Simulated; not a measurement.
Program: an electronic-structure code.

The input (input.yaml):

```yaml
crystal:
  periodic: [false, false, false]
  atoms:
    - { symbol: H, position_ang: [-0.3801, -0.5745, 0.2229] }
    - { symbol: C, position_ang: [0.4753, 0.5245, 0.3123] }
    - { symbol: O, position_ang: [0.5856, 1.0885, -0.9257] }
    - { symbol: O, position_ang: [-1.1308, -1.5977, 0.1347] }
    - { symbol: H, position_ang: [-0.0377, 1.1979, 0.9895] }
    - { symbol: H, position_ang: [1.3705, 0.0582, 0.7132] }
    - { symbol: H, position_ang: [1.1312, 0.5406, -1.504] }
    - { symbol: H, position_ang: [-0.2301, -0.4745, 0.2229] }
magnetization:
  spin_polarized: true
  initial_magnetization: 1
basis:
  gaussian: { orbitals: def2-SVP }
hamiltonian:
  xc: blyp
  dispersion: d4
md:
  timestep: 0.5
  n_steps: 25
  ensemble: nve
  temperature: 300.0
  initial_velocities: maxwell_boltzmann
  seed: 657317
```

Run as:

```bash
$ dft run input.yaml --threads 1 --pin off --max-ram 2048MiB --backend cpu --events-out ev --progress --plain --runs-dir out
```

Task: Is this a sound run?

Result: The last atom was typed 0.18 Å from the first. The program accepted the input, but its numbers aren't properties of this system. All steps were run.

```
md step     0: t =     0.00 fs  T =   300.0 K  F+E_penalty+E_count = -5156.89490548 eV  E_kin = 0.232668 eV  conserved = -5156.66223748 eV  (209 SCF iters)
[... lines left out ...]
Total energy: -5195.17307350 eV, -190.9190890365 hartree
Atom 0 at   -11.228044     0.958144     1.251070 Å, force     0.000026    -0.000006    -0.000004 eV/Å
Atom 1 at     0.504553     1.190511     0.483520 Å, force    -0.296196    -0.275410    -3.526071 eV/Å
Atom 2 at     0.597884     1.186403    -0.937430 Å, force    -0.898867     0.315759     2.559662 eV/Å
Atom 3 at    -1.113617    -2.151630     0.087209 Å, force     0.168420     0.269723     0.006359 eV/Å
Atom 4 at    -0.423919     1.414388     0.975782 Å, force    -0.947156     0.602958    -0.020760 eV/Å
Atom 5 at     1.317091     0.853301     1.060222 Å, force     1.589407    -0.760163     0.860625 eV/Å
Atom 6 at     0.900333     0.311800    -1.249443 Å, force     0.384386    -0.152866     0.120187 eV/Å
Atom 7 at    10.472069    -3.487824    -2.493374 Å, force    -0.000021     0.000004     0.000003 eV/Å
Dipole moment:     0.376587     0.248008     0.080172 e Å
```

Run time: the BLYP-D4/def2-SVP dynamics run behind this (8 atoms in its input) took 71 s of wall time on one thread of Intel Xeon 6975P-C (Granite Rapids), with a peak memory of 0.16 GiB. The host was shared, and the program was a development build.
